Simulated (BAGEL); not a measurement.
**CHF (SMILES [CH]F) at NEVPT2(12,9)/aug-cc-pVTZ (density fitting with cc-pvqz-jkfit)**

What is the energy change on altering one bond length of CHF at NEVPT2(12,9)/aug-cc-pVTZ (density fitting with cc-pvqz-jkfit)? 

The results are computed with BAGEL 1.2.2.

1 further run of the same task is left out (set aside as unsound or not needed).

### Step 1. The molecule

CHF: 3 atoms, total charge 0, spin state singlet. SMILES: `[CH]F`. Geometry: relaxed at GFN2-xTB.

Bond lengths: C1–F2 1.316 Å, C1–H3 1.069 Å. Angles: F2–C1–H3 121.3°.

### Step 2. The energy at NEVPT2(12,9)/aug-cc-pVTZ (density fitting with cc-pvqz-jkfit)

The input, input.json:

```json
{ "bagel": [

{
  "title": "molecule",
  "basis": "aug-cc-pvtz.json",
  "df_basis": "cc-pvqz-jkfit",
  "angstrom": true,
  "geometry": [
    { "atom": "C", "xyz": [   -0.128130,   -0.359190,   -0.106370 ] },
    { "atom": "F", "xyz": [    0.969610,   -0.011280,    0.530170 ] },
    { "atom": "H", "xyz": [   -0.841470,    0.370470,   -0.423800 ] }
  ]
},
{
  "title": "hf"
},
{
  "title": "casscf",
  "nstate": 1,
  "nact": 9,
  "nclosed": 2,
  "maxiter": 200,
  "natocc": true
},
{
  "title": "nevpt2",
  "nstate": 1,
  "nact": 9,
  "nclosed": 2,
  "maxiter": 200,
  "natocc": true,
  "ncore": 2
}

]}
```

The basis set aug-cc-pVTZ is read from a file made from the Basis Set Exchange's data (not shown).

On the command line:

```console
$ BAGEL_NUM_THREADS=1 BAGEL input.json > input.out
```

Output:

```text
* using 1 threads per process

  ===============================================================
  ===============================================================

  *** Geometry ***

  { "atom" : "C", "xyz" : [     -0.242131,     -0.678771,     -0.201010 ] },
  { "atom" : "F", "xyz" : [      1.832297,     -0.021316,      1.001876 ] },
  { "atom" : "H", "xyz" : [     -1.590148,      0.700087,     -0.800866 ] },

  Number of auxiliary basis functions:      263

  Since a DF basis is specified, we compute 2- and 3-index integrals:
    o Being stored without compression. Storage requirement is 0.028 GB

  Number of basis functions:      115
  Number of electrons      :       16

    * METHOD: MOLECULE                             0.09

  *** RHF ***

  === Nuclear Repulsion ===
    26.9760243135

      * DIIS with orbital gradients will be used.

  === RHF iteration (aug-cc-pvtz.json) ===
      0       -137.68062644          0.01584545           0.02
      1       -137.74107819          0.01301179           0.02
      2       -137.79571420          0.00153833           0.02
      3       -137.79728487          0.00045167           0.02
      4       -137.79743530          0.00018501           0.02
      5       -137.79746859          0.00004207           0.02
      6       -137.79746997          0.00000985           0.02
      7       -137.79747005          0.00000312           0.02
      8       -137.79747005          0.00000084           0.02
      9       -137.79747005          0.00000026           0.02
     10       -137.79747005          0.00000005           0.02
     11       -137.79747005          0.00000001           0.02
     12       -137.79747005          0.00000000           0.02
    * SCF iteration converged.

    * Permanent dipole moment:
           (    0.343779,    -0.660997,     0.121838) a.u.

    * METHOD: HF                                   0.34

  ---------------------------
      CASSCF calculation
  ---------------------------

    * nstate   :      1
    * nclosed  :      2
    * nact     :      9
    * nvirt    :    104
  === CASSCF iteration (aug-cc-pvtz.json) ===

    * Using the second-order algorithm

      0  0      -137.79999527     5.17e-04      0.07

      1  0      -137.81645806     1.62e-03      0.27

      2  0      -137.84501356     2.86e-03      0.29

      3  0      -137.87100009     2.18e-03      0.28

      4  0      -137.88498380     1.41e-03      0.33

      5  0      -137.89078926     1.29e-03      0.33

      6  0      -137.89507427     1.26e-03      0.38

      7  0      -137.89950690     1.12e-03      0.39

      8  0      -137.90325558     7.94e-04      0.38

      9  0      -137.90479021     7.06e-04      0.38

     10  0      -137.90524788     5.49e-04      0.40

     11  0      -137.90541600     3.66e-04      0.40

     12  0      -137.90549717     2.37e-04      0.42

     13  0      -137.90554509     1.62e-04      0.41

     14  0      -137.90557697     1.21e-04      0.42

     15  0      -137.90559957     9.74e-05      0.42

     16  0      -137.90561608     8.15e-05      0.43

     17  0      -137.90562836     6.97e-05      0.44

     18  0      -137.90563759     6.02e-05      0.46

     19  0      -137.90564456     5.23e-05      0.45

     20  0      -137.90564986     4.56e-05      0.42

     21  0      -137.90565391     3.98e-05      0.44

     22  0      -137.90565701     3.48e-05      0.43

     23  0      -137.90565939     3.05e-05      0.41

     24  0      -137.90566122     2.68e-05      0.41

     25  0      -137.90566263     2.35e-05      0.42

     26  0      -137.90566372     2.06e-05      0.43

     27  0      -137.90566456     1.81e-05      0.41

     28  0      -137.90566521     1.60e-05      0.41

     29  0      -137.90566572     1.40e-05      0.41

     30  0      -137.90566611     1.24e-05      0.42

     31  0      -137.90566641     1.09e-05      0.42

     32  0      -137.90566665     9.59e-06      0.43

     33  0      -137.90566683     8.45e-06      0.43

     34  0      -137.90566697     7.45e-06      0.45

     35  0      -137.90566708     6.56e-06      0.45

     36  0      -137.90566717     5.79e-06      0.45

     37  0      -137.90566723     5.10e-06      0.44

     38  0      -137.90566728     4.50e-06      0.44

     39  0      -137.90566732     3.97e-06      0.43

     40  0      -137.90566736     3.50e-06      0.43

     41  0      -137.90566738     3.09e-06      0.44

     42  0      -137.90566740     2.72e-06      0.43

     43  0      -137.90566741     2.40e-06      0.43

     44  0      -137.90566742     2.12e-06      0.44

     45  0      -137.90566743     1.87e-06      0.45

     46  0      -137.90566744     1.65e-06      0.44

     47  0      -137.90566745     1.45e-06      0.44

     48  0      -137.90566745     1.28e-06      0.43

     49  0      -137.90566745     1.13e-06      0.42

     50  0      -137.90566746     9.99e-07      0.41

     51  0      -137.90566746     8.81e-07      0.44

     52  0      -137.90566746     7.78e-07      0.42

     53  0      -137.90566746     6.86e-07      0.42

     54  0      -137.90566746     6.06e-07      0.43

     55  0      -137.90566746     5.34e-07      0.41

     56  0      -137.90566746     4.72e-07      0.42

     57  0      -137.90566746     4.16e-07      0.42

     58  0      -137.90566746     3.67e-07      0.42

     59  0      -137.90566746     3.24e-07      0.42

     60  0      -137.90566746     2.86e-07      0.42

     61  0      -137.90566746     2.52e-07      0.43

     62  0      -137.90566746     2.23e-07      0.42

     63  0      -137.90566746     1.96e-07      0.41

     64  0      -137.90566746     1.73e-07      0.41

     65  0      -137.90566746     1.53e-07      0.40

     66  0      -137.90566746     1.35e-07      0.39

     67  0      -137.90566746     1.19e-07      0.41

     68  0      -137.90566746     1.05e-07      0.42

     69  0      -137.90566746     9.28e-08      0.39

     70  0      -137.90566746     8.19e-08      0.39

     71  0      -137.90566746     7.22e-08      0.39

     72  0      -137.90566746     6.38e-08      0.39

     73  0      -137.90566746     5.63e-08      0.38

     74  0      -137.90566746     4.97e-08      0.40

     75  0      -137.90566746     4.38e-08      0.40

     76  0      -137.90566746     3.87e-08      0.37

     77  0      -137.90566746     3.41e-08      0.35

     78  0      -137.90566746     3.01e-08      0.36

     79  0      -137.90566746     2.66e-08      0.35

     80  0      -137.90566746     2.34e-08      0.34

     81  0      -137.90566746     2.07e-08      0.34

     82  0      -137.90566746     1.82e-08      0.34

     83  0      -137.90566746     1.61e-08      0.34

     84  0      -137.90566746     1.42e-08      0.34

     85  0      -137.90566746     1.25e-08      0.34

     86  0      -137.90566746     1.11e-08      0.32

     87  0      -137.90566746     9.78e-09      0.32

    * Second-order optimization converged. *

     guess   0:   closed 111111...            open .........

  === FCI iteration ===

      0  0      -137.79449555     7.57e-03      0.00
      1  0      -137.89929961     2.13e-03      0.00
      2  0      -137.90524352     5.27e-04      0.00
      3  0      -137.90562787     1.48e-04      0.00
      4  0      -137.90566462     3.81e-05      0.00
      5  0      -137.90566721     1.07e-05      0.00
      6  0      -137.90566745     3.21e-06      0.00
      7  0      -137.90566746     9.92e-07      0.00
      8  0      -137.90566746     2.99e-07      0.00
      9  0      -137.90566746     8.76e-08      0.00
     10  0      -137.90566746     2.32e-08      0.00
     11  0      -137.90566746     5.58e-09      0.00
     12  0      -137.90566746     1.23e-09      0.00
     13  0      -137.90566746     2.96e-10      0.00
     14  0 *    -137.90566746     7.03e-11      0.00

     * ci vector, state   0, <S^2> = -0.0000
       222222...    -0.9841281366
       22222.2..     0.0735624067
       2222.2.2.     0.0684334691

    * METHOD: CASSCF                              35.14

    * freezing 2 orbitals

  === DF-NEVPT2 calculation ===

    * 3-index integral transformation done
    * assembly done

      NEVPT2 correlation energy:   -0.2444720939      0.19

          (+0)      0.0000000000
          (+0)'     0.0000000000
          (+1)      0.0000000000
          (+1)'     0.0000000000
          (+2)      0.0000000000
          (-1)      0.0000000000
          (-1)'    -0.0675898528
          (-2)     -0.1768822411

      NEVPT2 total energy:       -138.1501395588

    * METHOD: NEVPT2                              23.56

  ===============================================================
```

It took 59 s on 1 thread of Arm Neoverse V1, shared host; peak memory 1.3 GiB.

### Step 3. The distorted shape at the same level

The input, input.json:

```json
{ "bagel" : [

{
  "title" : "molecule",
  "basis" : "aug-cc-pvtz.json",
  "df_basis" : "cc-pvqz-jkfit",
  "angstrom" : true,
  "geometry" : [
    { "atom" : "C", "xyz" : [   -0.021096,   -0.468672,   -0.058741 ] },
    { "atom" : "F", "xyz" : [    1.076644,   -0.120762,    0.577799 ] },
    { "atom" : "H", "xyz" : [   -0.841470,    0.370470,   -0.423800 ] }
  ]
},
{ "title" : "hf" },
{ "title" : "casscf", "nstate" : 1, "nact" : 9, "nclosed" : 2, "nspin" : 0, "maxiter" : 200, "natocc" : true },
{ "title" : "nevpt2", "nstate" : 1, "nact" : 9, "nclosed" : 2, "nspin" : 0, "maxiter" : 200, "natocc" : true, "ncore" : 2 }

]}
```

The basis set aug-cc-pVTZ is read from a file made from the Basis Set Exchange's data (not shown).

On the command line:

```console
$ BAGEL_NUM_THREADS=1 BAGEL input.json > input.out
```

Output:

```text
* using 1 threads per process

  ===============================================================
  ===============================================================

  *** Geometry ***

  { "atom" : "C", "xyz" : [     -0.039866,     -0.885662,     -0.111004 ] },
  { "atom" : "F", "xyz" : [      2.034562,     -0.228207,      1.091882 ] },
  { "atom" : "H", "xyz" : [     -1.590148,      0.700087,     -0.800866 ] },

  Number of auxiliary basis functions:      263

  Since a DF basis is specified, we compute 2- and 3-index integrals:
    o Being stored without compression. Storage requirement is 0.028 GB

  Number of basis functions:      115
  Number of electrons      :       16

    * METHOD: MOLECULE                             0.09

  *** RHF ***

  === Nuclear Repulsion ===
    26.4475063248

      * DIIS with orbital gradients will be used.

  === RHF iteration (aug-cc-pvtz.json) ===
      0       -137.66639876          0.01607749           0.02
      1       -137.72657828          0.01362595           0.02
      2       -137.78785367          0.00158678           0.02
      3       -137.78975795          0.00047720           0.02
      4       -137.78995083          0.00019087           0.02
      5       -137.78998944          0.00004261           0.02
      6       -137.78999085          0.00000897           0.02
      7       -137.78999092          0.00000318           0.02
      8       -137.78999092          0.00000087           0.02
      9       -137.78999092          0.00000028           0.02
     10       -137.78999092          0.00000005           0.02
     11       -137.78999092          0.00000001           0.02
     12       -137.78999092          0.00000000           0.02
    * SCF iteration converged.

    * Permanent dipole moment:
           (    0.292240,    -0.574719,     0.102281) a.u.

    * METHOD: HF                                   0.34

  ---------------------------
      CASSCF calculation
  ---------------------------

    * nstate   :      1
    * nclosed  :      2
    * nact     :      9
    * nvirt    :    104
  === CASSCF iteration (aug-cc-pvtz.json) ===

    * Using the second-order algorithm

      0  0      -137.79275290     5.48e-04      0.07

      1  0      -137.80986801     1.68e-03      0.27

      2  0      -137.84035393     2.97e-03      0.30

      3  0      -137.86456821     2.14e-03      0.32

      4  0      -137.87807214     1.54e-03      0.32

      5  0      -137.88460486     1.39e-03      0.37

      6  0      -137.88877135     1.24e-03      0.39

      7  0      -137.89273524     1.07e-03      0.41

      8  0      -137.89618215     7.84e-04      0.39

      9  0      -137.89778066     6.90e-04      0.36

     10  0      -137.89830605     5.56e-04      0.38

     11  0      -137.89850619     3.85e-04      0.40

     12  0      -137.89860438     2.58e-04      0.42

     13  0      -137.89866273     1.81e-04      0.42

     14  0      -137.89870160     1.38e-04      0.46

     15  0      -137.89872904     1.11e-04      0.44

     16  0      -137.89874898     9.32e-05      0.45

     17  0      -137.89876366     7.93e-05      0.43

     18  0      -137.89877456     6.81e-05      0.44

     19  0      -137.89878269     5.87e-05      0.43

     20  0      -137.89878876     5.07e-05      0.43

     21  0      -137.89879332     4.39e-05      0.44

     22  0      -137.89879674     3.80e-05      0.44

     23  0      -137.89879931     3.29e-05      0.45

     24  0      -137.89880124     2.85e-05      0.44

     25  0      -137.89880269     2.48e-05      0.44

     26  0      -137.89880379     2.15e-05      0.44

     27  0      -137.89880461     1.86e-05      0.45

     28  0      -137.89880524     1.62e-05      0.46

     29  0      -137.89880570     1.40e-05      0.44

     30  0      -137.89880606     1.22e-05      0.42

     31  0      -137.89880632     1.06e-05      0.42

     32  0      -137.89880652     9.18e-06      0.43

     33  0      -137.89880667     7.97e-06      0.43

     34  0      -137.89880679     6.92e-06      0.42

     35  0      -137.89880687     6.01e-06      0.44

     36  0      -137.89880694     5.22e-06      0.43

     37  0      -137.89880699     4.53e-06      0.43

     38  0      -137.89880702     3.93e-06      0.43

     39  0      -137.89880705     3.41e-06      0.43

     40  0      -137.89880707     2.96e-06      0.43

     41  0      -137.89880709     2.57e-06      0.43

     42  0      -137.89880710     2.24e-06      0.43

     43  0      -137.89880711     1.94e-06      0.41

     44  0      -137.89880712     1.69e-06      0.45

     45  0      -137.89880712     1.46e-06      0.42

     46  0      -137.89880713     1.27e-06      0.42

     47  0      -137.89880713     1.10e-06      0.43

     48  0      -137.89880713     9.58e-07      0.41

     49  0      -137.89880713     8.32e-07      0.42

     50  0      -137.89880713     7.22e-07      0.41

     51  0      -137.89880713     6.27e-07      0.42

     52  0      -137.89880714     5.45e-07      0.42

     53  0      -137.89880714     4.73e-07      0.42

     54  0      -137.89880714     4.11e-07      0.42

     55  0      -137.89880714     3.56e-07      0.43

     56  0      -137.89880714     3.10e-07      0.42

     57  0      -137.89880714     2.69e-07      0.42

     58  0      -137.89880714     2.33e-07      0.42

     59  0      -137.89880714     2.03e-07      0.41

     60  0      -137.89880714     1.76e-07      0.41

     61  0      -137.89880714     1.53e-07      0.41

     62  0      -137.89880714     1.33e-07      0.41

     63  0      -137.89880714     1.15e-07      0.39

     64  0      -137.89880714     1.00e-07      0.39

     65  0      -137.89880714     8.68e-08      0.39

     66  0      -137.89880714     7.54e-08      0.39

     67  0      -137.89880714     6.55e-08      0.37

     68  0      -137.89880714     5.69e-08      0.38

     69  0      -137.89880714     4.94e-08      0.38

     70  0      -137.89880714     4.29e-08      0.35

     71  0      -137.89880714     3.72e-08      0.36

     72  0      -137.89880714     3.23e-08      0.36

     73  0      -137.89880714     2.81e-08      0.36

     74  0      -137.89880714     2.44e-08      0.34

     75  0      -137.89880714     2.11e-08      0.35

     76  0      -137.89880714     1.84e-08      0.35

     77  0      -137.89880714     1.59e-08      0.35

     78  0      -137.89880714     1.39e-08      0.33

     79  0      -137.89880714     1.20e-08      0.33

     80  0      -137.89880714     1.05e-08      0.34

     81  0      -137.89880714     9.08e-09      0.33

    * Second-order optimization converged. *

     guess   0:   closed 111111...            open .........

  === FCI iteration ===

      0  0      -137.78690278     7.56e-03      0.00
      1  0      -137.89225235     2.16e-03      0.00
      2  0      -137.89835305     5.45e-04      0.00
      3  0      -137.89876667     1.50e-04      0.00
      4  0      -137.89880440     3.81e-05      0.00
      5  0      -137.89880693     9.71e-06      0.00
      6  0      -137.89880712     2.82e-06      0.00
      7  0      -137.89880714     8.79e-07      0.00
      8  0      -137.89880714     2.33e-07      0.00
      9  0      -137.89880714     5.98e-08      0.00
     10  0      -137.89880714     1.54e-08      0.00
     11  0      -137.89880714     3.90e-09      0.00
     12  0      -137.89880714     9.16e-10      0.00
     13  0      -137.89880714     2.44e-10      0.00
     14  0 *    -137.89880714     5.70e-11      0.00

     * ci vector, state   0, <S^2> = 0.0000
       222222...    -0.9839102517
       22222.2..     0.0736948667
       2222.2.2.     0.0683936840

    * METHOD: CASSCF                              32.79

    * freezing 2 orbitals

  === DF-NEVPT2 calculation ===

    * 3-index integral transformation done
    * assembly done

      NEVPT2 correlation energy:   -0.2451672853      0.18

          (+0)      0.0000000000
          (+0)'     0.0000000000
          (+1)      0.0000000000
          (+1)'     0.0000000000
          (+2)      0.0000000000
          (-1)      0.0000000000
          (-1)'    -0.0685989507
          (-2)     -0.1765683346

      NEVPT2 total energy:       -138.1439744227

    * METHOD: NEVPT2                              23.27

  ===============================================================
```

Wall time 57 s (1 thread of Arm Neoverse V1, shared host); peak memory 1.3 GiB.

### Step 4. Outcome

At NEVPT2(12,9)/aug-cc-pVTZ (density fitting with cc-pvqz-jkfit), 2 core orbitals frozen:

| quantity | value |
| --- | --- |
| first shape: total energy | -138.15014 Eh |
| distorted shape: total energy | -138.14397 Eh |
| energy change with the C1–H3 bond stretched from 1.069 to 1.229 Å | 0.168 eV |

**Reading.** With the C1–H3 bond stretched from 1.069 to 1.229 Å the energy rises by 0.17 eV (16.2 kJ/mol). The first shape isn't relaxed at this level, so the change isn't measured from a minimum.
